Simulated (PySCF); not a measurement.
# C4H5F (SMILES FCC1C=C1) at G0W0@BP86/def2-SVP

Aim: quasiparticle levels of C4H5F. The job is set up through a Python script.

Program for the calculation: PySCF 2.14.0.

7 further runs of the same task are left out: 7 set aside as unsound or not needed.

## Step 1: The system as given

C4H5F has 10 atoms, charge 0, and is taken as a singlet. As SMILES, `FCC1C=C1`. The coordinates come from a GFN2-xTB relaxation. This is one conformer, not always the lowest.

Bond lengths: F1–C2 1.380 Å, C2–C3 1.510 Å, C3–C4 1.503 Å, C3–C5 1.500 Å, C4–C5 1.298 Å, C2–H6 1.096 Å, C2–H7 1.095 Å, C3–H8 1.087 Å, C4–H9 1.061 Å, C5–H10 1.061 Å. Some angles: F1–C2–C3 110.6°, C2–C3–C4 120.3°, C2–C3–C5 120.1°, C4–C3–C5 51.2°, C3–C4–C5 64.3°, C3–C5–C4 64.5°, F1–C2–H6 106.0°, F1–C2–H7 106.6°, C3–C2–H6 111.8°, C3–C2–H7 111.4°.

## Step 2: Quasiparticle levels at G0W0@BP86/def2-SVP

The input, run.py:

```python
from pyscf import gto, dft, gw

mol = gto.Mole()
mol.atom = '''
F       -1.645590      -1.402930      -0.611870
C       -0.342910      -0.961420      -0.722650
C        0.056960      -0.173810       0.502560
C       -0.202670       1.305420       0.571250
C        1.033490       0.958310       0.383040
H        0.271690      -1.860750      -0.847520
H       -0.296590      -0.344780      -1.626710
H        0.021490      -0.762900       1.415170
H       -0.953850       2.044760       0.693040
H        2.057980       1.198090       0.243680
'''
mol.max_memory = 1860
mol.basis = 'def2-svp'
mol.verbose = 3
mol.build()

mf = dft.RKS(mol)
mf.xc = 'bp86'
mf.grids.level = 1
mf.conv_tol = 1e-10
mf.kernel()
if not mf.converged:
    mf = mf.newton().run(mf.mo_coeff, mf.mo_occ)

etot = mf.e_tot
print('E = %.10f Eh' % etot)

nocc = mol.nelec[0]
orbs = list(range(max(0, nocc - 2), min(mol.nao, nocc + 2)))
mygw = gw.GW(mf, freq_int='ac')
mygw.orbs = orbs
mygw.kernel()
print('orbital   mean field (eV)   quasiparticle (eV)')
for p in orbs:
    print('%4d %12.4f %12.4f' % (p + 1, mf.mo_energy[p] * 27.211386, mygw.mo_energy[p] * 27.211386))
```

The run is started by

```
OMP_NUM_THREADS=1 python run.py
```

Standard output:

```text
converged SCF energy = -254.971628366532
E = -254.9716283665 Eh

WARN: GW QP energies may not be sorted from min to max

orbital   mean field (eV)   quasiparticle (eV)
  18      -7.1118     -10.5681
  19      -6.2871      -9.4103
  20      -1.2895       2.5251
  21       1.5902       4.9899
```

It took 4.2 s on 1 thread of AMD EPYC 9R45 (Zen 5), shared host; peak memory 0.37 GiB.

## Step 3: Summary of results


| quantity | value |
| --- | --- |
| ground-state or mean-field energy | -254.97163 Eh |
| dipole moment (BP86 Kohn–Sham density) | 1.98 D |
| HOMO energy (BP86 Kohn–Sham orbitals) | -6.29 eV |
| LUMO energy (BP86 Kohn–Sham orbitals) | -1.29 eV |
| HOMO–LUMO gap (BP86 Kohn–Sham orbitals) | 5.00 eV |
| quasiparticle HOMO | -9.41 eV |
| quasiparticle LUMO | 2.53 eV |
